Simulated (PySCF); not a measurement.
# C₄H₆F₂: spin-spin couplings at several levels of theory, part 2 of 4

PySCF 2.14.0. Atoms count from 0.

## 5. Spin-spin couplings: KT2/pcJ-1

The job: settings as JSON, then the geometry in Å.

```
{"job": {"kind": "j", "xc": "KT2", "basis": "pcJ-1"}, "charge": 0, "multiplicity": 1}
F     -1.057108    -1.895783     0.558780
C     -0.590515    -0.853532    -0.174473
C      0.913898    -0.580229    -0.184840
C      0.555424     0.922311    -0.201121
C     -0.816488     0.559136     0.381437
F     -0.766149     0.543631     1.750724
H     -0.993521    -0.925485    -1.200182
H      1.346237    -0.867562     0.783967
H      1.518852    -1.000324    -1.000331
H      1.156885     1.600590     0.419240
H      0.474834     1.335312    -1.217239
H     -1.711821     1.122538     0.072528
```

Method: KT2/pcJ-1 indirect spin-spin coupling, non-relativistic, gas phase.

The program printed:

```text
coarse grid: 10240 points
cycle   1  E = -360.8515219814  dE =  6.313e-01  |g| = 8.553e-01  |ddm| = 2.723e+00
cycle   2  E = -360.5903883688  dE =  2.611e-01  |g| = 1.557e+00  |ddm| = 2.133e+00
cycle   3  E = -360.9593306468  dE = -3.689e-01  |g| = 1.695e-01  |ddm| = 1.585e+00
cycle   4  E = -360.9646434902  dE = -5.313e-03  |g| = 6.835e-02  |ddm| = 1.886e-01
cycle   5  E = -360.9657112260  dE = -1.068e-03  |g| = 1.084e-02  |ddm| = 6.248e-02
cycle   6  E = -360.9657337930  dE = -2.257e-05  |g| = 3.774e-03  |ddm| = 1.307e-02
cycle   7  E = -360.9657363521  dE = -2.559e-06  |g| = 1.197e-03  |ddm| = 4.253e-03
final grid: 100272 points
cycle   8  E = -361.0567362081  dE = -7.861e-04  |g| = 4.090e-02  |ddm| = 4.548e-02
cycle   9  E = -361.0560470008  dE =  6.892e-04  |g| = 7.654e-02  |ddm| = 7.775e-02
cycle  10  E = -361.0569675700  dE = -9.206e-04  |g| = 3.658e-03  |ddm| = 5.817e-02
cycle  11  E = -361.0569698244  dE = -2.254e-06  |g| = 8.148e-04  |ddm| = 4.510e-03
cycle  12  E = -361.0569699674  dE = -1.430e-07  |g| = 2.974e-04  |ddm| = 1.047e-03
cycle  13  E = -361.0569699877  dE = -2.031e-08  |g| = 6.056e-05  |ddm| = 2.820e-04
cycle  14  E = -361.0569699883  dE = -5.962e-10  |g| = 2.649e-05  |ddm| = 6.547e-05
converged SCF energy = -361.0569699883

Indirect spin-spin couplings (Hz)
  i      j    bonds     total        FC       PSO       DSO        SD
  0 F    1 C    1   -321.969  -347.280     8.233     0.914    16.164
  0 F    2 C    2     10.381     5.464     1.765    -0.089     3.241
  0 F    3 C    3     10.332    13.520    -2.930    -0.370     0.112
  0 F    4 C    2     10.306     6.479     0.101    -0.006     3.733
  0 F    5 F    3      3.760   -11.156     9.657     0.102     5.157
  0 F    6 H    2     53.239    50.018     7.907    -1.055    -3.631
  0 F    7 H    3     16.107    14.937     1.522     0.184    -0.536
  0 F    8 H    3      2.463     1.201     2.181    -1.138     0.219
  0 F    9 H    4     15.483    16.559     0.687    -1.574    -0.189
  0 F   10 H    4     -4.870    -3.408     0.103    -1.628     0.063
  0 F   11 H    3     -0.563    -1.464     1.717    -1.109     0.294
  1 C    2 C    1     17.925    17.927    -0.294     0.292         -
  1 C    3 C    2      0.544     0.435     0.005     0.103         -
  1 C    4 C    1     19.663    19.357    -0.042     0.347         -
  1 C    5 F    2     11.894    10.536    -1.087     0.083     2.363
  1 C    6 H    1    150.792   150.113    -0.657     1.336         -
  1 C    7 H    2     -8.621    -8.751     0.056     0.074         -
  1 C    8 H    2     -3.294    -3.279     0.058    -0.073         -
  1 C    9 H    3     20.227    20.279     0.361    -0.413         -
  1 C   10 H    3     -0.175    -0.239     0.055     0.009         -
  1 C   11 H    2     -0.053    -0.095     0.082    -0.040         -
  2 C    3 C    1     15.688    14.985     0.475     0.227         -
  2 C    4 C    2     -4.980    -4.844    -0.218     0.083         -
  2 C    5 F    3     -1.606    -1.655     0.320    -0.049    -0.222
  2 C    6 H    2     -1.066    -1.042     0.047    -0.072         -
  2 C    7 H    1    136.983   135.511     0.505     0.967         -
  2 C    8 H    1    143.810   142.388     0.561     0.861         -
  2 C    9 H    2     -1.815    -1.956     0.329    -0.187         -
  2 C   10 H    2     -4.108    -4.275     0.307    -0.140         -
  2 C   11 H    3     11.999    12.109     0.407    -0.517         -
  3 C    4 C    1     17.276    17.272    -0.278     0.282         -
  3 C    5 F    2     11.810     8.396     1.935    -0.019     1.498
  3 C    6 H    3      0.028    -0.023     0.108    -0.056         -
  3 C    7 H    2     -5.647    -5.818     0.247    -0.076         -
  3 C    8 H    2     -1.932    -2.085     0.378    -0.225         -
  3 C    9 H    1    147.732   146.355     0.475     0.901         -
  3 C   10 H    1    132.903   131.265     0.751     0.886         -
  3 C   11 H    2      1.631     1.684     0.146    -0.199         -
  4 C    5 F    1   -276.324  -314.756    17.661     0.924    19.847
  4 C    6 H    2      4.957     4.863    -0.017     0.111         -
  4 C    7 H    3      1.188     1.356    -0.138    -0.030         -
  4 C    8 H    3     15.669    15.828     0.279    -0.439         -
  4 C    9 H    2     -6.438    -6.588     0.206    -0.056         -
  4 C   10 H    2      1.634     1.532     0.078     0.025         -
  4 C   11 H    1    166.296   165.804    -0.774     1.266         -
  5 F    6 H    3     16.191    17.356     1.073    -1.992    -0.245
  5 F    7 H    4     -0.245    -0.613    -0.159     0.682    -0.154
  5 F    8 H    4     -2.043    -2.102     2.065    -1.740    -0.266
  5 F    9 H    3     26.200    25.200     1.109     0.206    -0.315
  5 F   10 H    3     29.003    29.591     1.653    -1.932    -0.308
  5 F   11 H    2     62.284    58.452     8.777    -1.001    -3.944
  6 H    7 H    3     12.032    12.125     2.543    -2.636         -
  6 H    8 H    3      8.978     9.018    -0.053     0.013         -
  6 H    9 H    4     -2.294    -2.212     2.060    -2.142         -
  6 H   10 H    4      1.391     1.399    -0.658     0.650         -
  6 H   11 H    3      4.566     4.523    -0.176     0.219         -
  7 H    8 H    2    -14.726   -14.910     2.348    -2.164         -
  7 H    9 H    3     14.303    14.316    -0.116     0.102         -
  7 H   10 H    3     15.608    15.654     2.535    -2.581         -
  7 H   11 H    4     -1.312    -1.134     2.149    -2.328         -
  8 H    9 H    3      2.325     2.400     1.606    -1.681         -
  8 H   10 H    3      9.775     9.832     0.177    -0.233         -
  8 H   11 H    4      6.357     6.466     1.861    -1.970         -
  9 H   10 H    2    -17.894   -18.070     2.399    -2.223         -
  9 H   11 H    3     -0.241    -0.155     1.502    -1.589         -
 10 H   11 H    3      4.719     4.752     0.004    -0.037         -
```

It took 33 s on 1 thread of Arm Neoverse V1, shared host; peak memory 0.79 GiB.

This run: J(F0,C1) -299.1 Hz, J(C1,H6) 158.5 Hz, J(C2,H7) 142.4 Hz (means over like pairs).

## 6. J couplings: PBE0/pcJ-1

Settings changed since step 5:

```diff
@@ -1,2 +1,2 @@
-{"job": {"kind": "j", "xc": "KT2", "basis": "pcJ-1"}, "charge": 0, "multiplicity": 1}
+{"job": {"kind": "j", "xc": "PBE0", "basis": "pcJ-1"}, "charge": 0, "multiplicity": 1}
 F     -1.057108    -1.895783     0.558780
```

With the program's defaults for keys left out, this is: PBE0/pcJ-1 indirect spin-spin coupling, non-relativistic, gas phase.

The program printed:

```text
coarse grid: 10240 points
cycle   1  E = -355.2027686927  dE =  7.330e-01  |g| = 6.224e-01  |ddm| = 2.702e+00
cycle   2  E = -355.1511296884  dE =  5.164e-02  |g| = 8.840e-01  |ddm| = 1.034e+00
cycle   3  E = -355.2658107493  dE = -1.147e-01  |g| = 7.067e-02  |ddm| = 6.341e-01
cycle   4  E = -355.2664685133  dE = -6.578e-04  |g| = 3.957e-02  |ddm| = 7.341e-02
cycle   5  E = -355.2668202300  dE = -3.517e-04  |g| = 4.603e-03  |ddm| = 3.456e-02
cycle   6  E = -355.2668241239  dE = -3.894e-06  |g| = 1.290e-03  |ddm| = 4.147e-03
final grid: 100272 points
cycle   7  E = -355.3150103687  dE = -1.334e-04  |g| = 8.885e-03  |ddm| = 2.250e-02
cycle   8  E = -355.3149942841  dE =  1.608e-05  |g| = 1.315e-02  |ddm| = 1.611e-02
cycle   9  E = -355.3150269767  dE = -3.269e-05  |g| = 9.483e-04  |ddm| = 9.221e-03
cycle  10  E = -355.3150271037  dE = -1.270e-07  |g| = 4.645e-04  |ddm| = 1.022e-03
cycle  11  E = -355.3150271401  dE = -3.641e-08  |g| = 4.698e-05  |ddm| = 3.180e-04
cycle  12  E = -355.3150271404  dE = -3.496e-10  |g| = 1.981e-05  |ddm| = 4.715e-05
converged SCF energy = -355.3150271404

Indirect spin-spin couplings (Hz)
  i      j    bonds     total        FC       PSO       DSO        SD
  0 F    1 C    1   -289.945  -318.271    11.222     0.914    16.190
  0 F    2 C    2     21.776    16.896     2.092    -0.089     2.877
  0 F    3 C    3     13.176    16.101    -2.615    -0.370     0.059
  0 F    4 C    2     19.437    15.773     0.398    -0.006     3.274
  0 F    5 F    3      6.372    -6.594     8.745     0.106     4.115
  0 F    6 H    2     55.478    51.674     8.166    -1.050    -3.311
  0 F    7 H    3     15.412    14.263     1.467     0.187    -0.506
  0 F    8 H    3      2.069     0.835     2.231    -1.135     0.138
  0 F    9 H    4     13.601    14.498     0.863    -1.572    -0.188
  0 F   10 H    4     -3.931    -2.630     0.236    -1.626     0.089
  0 F   11 H    3     -0.756    -1.580     1.744    -1.107     0.187
  1 C    2 C    1     32.372    32.302    -0.221     0.291         -
  1 C    3 C    2     -3.628    -3.732     0.001     0.103         -
  1 C    4 C    1     35.511    35.127     0.038     0.346         -
  1 C    5 F    2     19.162    18.117    -0.999     0.083     1.962
  1 C    6 H    1    148.938   148.220    -0.620     1.338         -
  1 C    7 H    2     -8.466    -8.614     0.074     0.074         -
  1 C    8 H    2     -3.428    -3.420     0.064    -0.072         -
  1 C    9 H    3     16.902    16.955     0.360    -0.413         -
  1 C   10 H    3      0.599     0.524     0.065     0.010         -
  1 C   11 H    2     -0.326    -0.371     0.086    -0.041         -
  2 C    3 C    1     27.687    26.898     0.562     0.226         -
  2 C    4 C    2     -7.715    -7.610    -0.188     0.083         -
  2 C    5 F    3     -1.283    -1.389     0.362    -0.049    -0.208
  2 C    6 H    2     -2.066    -2.065     0.071    -0.072         -
  2 C    7 H    1    134.611   133.106     0.531     0.974         -
  2 C    8 H    1    140.840   139.394     0.575     0.870         -
  2 C    9 H    2     -2.350    -2.500     0.338    -0.187         -
  2 C   10 H    2     -4.450    -4.634     0.325    -0.140         -
  2 C   11 H    3     10.192    10.289     0.419    -0.517         -
  3 C    4 C    1     30.748    30.649    -0.182     0.281         -
  3 C    5 F    2     22.178    18.989     1.944    -0.019     1.263
  3 C    6 H    3      0.430     0.376     0.111    -0.056         -
  3 C    7 H    2     -5.981    -6.170     0.264    -0.076         -
  3 C    8 H    2     -2.224    -2.383     0.383    -0.224         -
  3 C    9 H    1    143.419   142.020     0.491     0.908         -
  3 C   10 H    1    130.916   129.250     0.773     0.894         -
  3 C   11 H    2      0.951     0.989     0.162    -0.200         -
  4 C    5 F    1   -249.728  -291.179    20.817     0.924    19.710
  4 C    6 H    2      2.776     2.664     0.001     0.111         -
  4 C    7 H    3      1.489     1.645    -0.127    -0.030         -
  4 C    8 H    3     13.032    13.182     0.287    -0.438         -
  4 C    9 H    2     -6.242    -6.406     0.221    -0.057         -
  4 C   10 H    2      0.041    -0.090     0.105     0.025         -
  4 C   11 H    1    162.659   162.140    -0.752     1.270         -
  5 F    6 H    3     16.337    17.432     1.178    -1.989    -0.284
  5 F    7 H    4      0.281    -0.187    -0.046     0.685    -0.170
  5 F    8 H    4     -1.966    -2.112     2.104    -1.737    -0.221
  5 F    9 H    3     24.085    23.159     1.036     0.208    -0.319
  5 F   10 H    3     28.277    28.816     1.721    -1.930    -0.330
  5 F   11 H    2     62.035    57.574     9.049    -0.994    -3.593
  6 H    7 H    3      9.663     9.751     2.546    -2.634         -
  6 H    8 H    3      7.609     7.651    -0.056     0.014         -
  6 H    9 H    4     -1.641    -1.561     2.059    -2.140         -
  6 H   10 H    4      0.907     0.917    -0.661     0.651         -
  6 H   11 H    3      4.185     4.145    -0.180     0.219         -
  7 H    8 H    2    -12.596   -12.764     2.323    -2.155         -
  7 H    9 H    3     11.416    11.435    -0.123     0.104         -
  7 H   10 H    3     12.357    12.399     2.536    -2.578         -
  7 H   11 H    4     -0.992    -0.818     2.151    -2.325         -
  8 H    9 H    3      1.883     1.961     1.601    -1.679         -
  8 H   10 H    3      8.140     8.201     0.170    -0.232         -
  8 H   11 H    4      4.726     4.832     1.862    -1.968         -
  9 H   10 H    2    -15.067   -15.225     2.372    -2.214         -
  9 H   11 H    3      0.034     0.122     1.499    -1.587         -
 10 H   11 H    3      4.263     4.296     0.003    -0.036         -
```

Wall time 51 s (1 thread of Arm Neoverse V1, shared host); peak memory 0.95 GiB.

In short: J(F0,C1) -269.8 Hz, J(C1,H6) 155.8 Hz, J(C2,H7) 139.0 Hz (means over like pairs).

## 7. J couplings: B97-2/pcJ-1

Settings changed since step 6:

```diff
@@ -1,2 +1,2 @@
-{"job": {"kind": "j", "xc": "PBE0", "basis": "pcJ-1"}, "charge": 0, "multiplicity": 1}
+{"job": {"kind": "j", "xc": "B97-2", "basis": "pcJ-1"}, "charge": 0, "multiplicity": 1}
 F     -1.057108    -1.895783     0.558780
```

Method: B97-2/pcJ-1 indirect spin-spin coupling, non-relativistic, gas phase.

The program printed:

```text
coarse grid: 10240 points
cycle   1  E = -355.4685975943  dE =  7.083e-01  |g| = 6.695e-01  |ddm| = 2.707e+00
cycle   2  E = -355.3963213546  dE =  7.228e-02  |g| = 9.903e-01  |ddm| = 1.147e+00
cycle   3  E = -355.5397076481  dE = -1.434e-01  |g| = 7.690e-02  |ddm| = 7.236e-01
cycle   4  E = -355.5405697370  dE = -8.621e-04  |g| = 4.205e-02  |ddm| = 8.287e-02
cycle   5  E = -355.5409697090  dE = -4.000e-04  |g| = 4.748e-03  |ddm| = 3.626e-02
cycle   6  E = -355.5409737874  dE = -4.078e-06  |g| = 1.407e-03  |ddm| = 4.561e-03
final grid: 100272 points
cycle   7  E = -355.5782370474  dE = -1.632e-04  |g| = 1.024e-02  |ddm| = 2.362e-02
cycle   8  E = -355.5782240431  dE =  1.300e-05  |g| = 1.358e-02  |ddm| = 1.283e-02
cycle   9  E = -355.5782487955  dE = -2.475e-05  |g| = 1.194e-03  |ddm| = 8.817e-03
cycle  10  E = -355.5782489988  dE = -2.032e-07  |g| = 5.270e-04  |ddm| = 1.224e-03
cycle  11  E = -355.5782490644  dE = -6.558e-08  |g| = 4.700e-05  |ddm| = 4.421e-04
cycle  12  E = -355.5782490647  dE = -3.732e-10  |g| = 2.109e-05  |ddm| = 5.081e-05
converged SCF energy = -355.5782490647

Indirect spin-spin couplings (Hz)
  i      j    bonds     total        FC       PSO       DSO        SD
  0 F    1 C    1   -282.328  -308.701    10.218     0.913    15.242
  0 F    2 C    2     18.484    13.898     1.984    -0.089     2.691
  0 F    3 C    3     14.147    16.983    -2.544    -0.370     0.078
  0 F    4 C    2     15.752    12.412     0.315    -0.007     3.032
  0 F    5 F    3      6.045    -6.546     8.699     0.106     3.787
  0 F    6 H    2     49.589    45.545     8.070    -1.053    -2.973
  0 F    7 H    3     15.607    14.457     1.439     0.187    -0.476
  0 F    8 H    3      2.106     0.903     2.196    -1.136     0.143
  0 F    9 H    4     13.280    14.203     0.849    -1.572    -0.200
  0 F   10 H    4     -3.895    -2.607     0.255    -1.626     0.083
  0 F   11 H    3     -0.699    -1.516     1.718    -1.107     0.206
  1 C    2 C    1     31.388    31.344    -0.247     0.291         -
  1 C    3 C    2     -2.254    -2.356    -0.001     0.103         -
  1 C    4 C    1     34.174    33.817     0.011     0.346         -
  1 C    5 F    2     16.026    15.154    -1.069     0.083     1.858
  1 C    6 H    1    142.070   141.370    -0.637     1.337         -
  1 C    7 H    2     -7.616    -7.755     0.066     0.073         -
  1 C    8 H    2     -2.723    -2.715     0.065    -0.073         -
  1 C    9 H    3     16.262    16.314     0.361    -0.413         -
  1 C   10 H    3      0.431     0.358     0.063     0.010         -
  1 C   11 H    2      0.023    -0.024     0.087    -0.041         -
  2 C    3 C    1     27.401    26.666     0.508     0.226         -
  2 C    4 C    2     -6.642    -6.529    -0.195     0.083         -
  2 C    5 F    3     -0.689    -0.785     0.358    -0.049    -0.214
  2 C    6 H    2     -1.430    -1.427     0.069    -0.072         -
  2 C    7 H    1    128.343   126.866     0.506     0.971         -
  2 C    8 H    1    134.711   133.287     0.555     0.869         -
  2 C    9 H    2     -1.709    -1.855     0.334    -0.188         -
  2 C   10 H    2     -3.622    -3.799     0.318    -0.141         -
  2 C   11 H    3      9.976    10.074     0.418    -0.517         -
  3 C    4 C    1     29.914    29.838    -0.206     0.281         -
  3 C    5 F    2     19.305    16.261     1.794    -0.019     1.268
  3 C    6 H    3      0.375     0.322     0.109    -0.056         -
  3 C    7 H    2     -4.999    -5.181     0.258    -0.076         -
  3 C    8 H    2     -1.602    -1.755     0.378    -0.225         -
  3 C    9 H    1    136.963   135.587     0.470     0.906         -
  3 C   10 H    1    124.780   123.141     0.748     0.892         -
  3 C   11 H    2      1.256     1.293     0.163    -0.200         -
  4 C    5 F    1   -242.518  -281.393    19.531     0.923    18.421
  4 C    6 H    2      3.127     3.017    -0.001     0.111         -
  4 C    7 H    3      1.260     1.415    -0.125    -0.030         -
  4 C    8 H    3     12.725    12.875     0.289    -0.438         -
  4 C    9 H    2     -5.658    -5.815     0.215    -0.057         -
  4 C   10 H    2      0.626     0.501     0.100     0.025         -
  4 C   11 H    1    155.916   155.415    -0.768     1.268         -
  5 F    6 H    3     15.821    16.856     1.177    -1.990    -0.221
  5 F    7 H    4      0.748     0.328    -0.076     0.685    -0.190
  5 F    8 H    4     -1.412    -1.557     2.091    -1.738    -0.208
  5 F    9 H    3     23.994    23.060     1.012     0.208    -0.287
  5 F   10 H    3     27.385    27.880     1.711    -1.931    -0.276
  5 F   11 H    2     56.197    51.499     8.927    -0.997    -3.232
  6 H    7 H    3      8.838     8.926     2.547    -2.635         -
  6 H    8 H    3      7.045     7.086    -0.055     0.014         -
  6 H    9 H    4     -1.374    -1.294     2.061    -2.141         -
  6 H   10 H    4      1.058     1.067    -0.660     0.651         -
  6 H   11 H    3      3.949     3.910    -0.180     0.218         -
  7 H    8 H    2    -10.886   -11.055     2.330    -2.161         -
  7 H    9 H    3     10.556    10.575    -0.122     0.103         -
  7 H   10 H    3     11.394    11.436     2.538    -2.580         -
  7 H   11 H    4     -0.891    -0.719     2.154    -2.326         -
  8 H    9 H    3      1.638     1.714     1.604    -1.681         -
  8 H   10 H    3      7.498     7.559     0.172    -0.232         -
  8 H   11 H    4      4.293     4.398     1.864    -1.969         -
  9 H   10 H    2    -13.087   -13.246     2.378    -2.219         -
  9 H   11 H    3     -0.009     0.078     1.501    -1.588         -
 10 H   11 H    3      4.007     4.040     0.005    -0.037         -
```

Wall time 43 s (1 thread of Arm Neoverse V1, shared host); peak memory 0.95 GiB.

Key values: J(F0,C1) -262.4 Hz, J(C1,H6) 149.0 Hz, J(C2,H7) 132.7 Hz (means over like pairs).

(Part 2 of 4 ends here.)
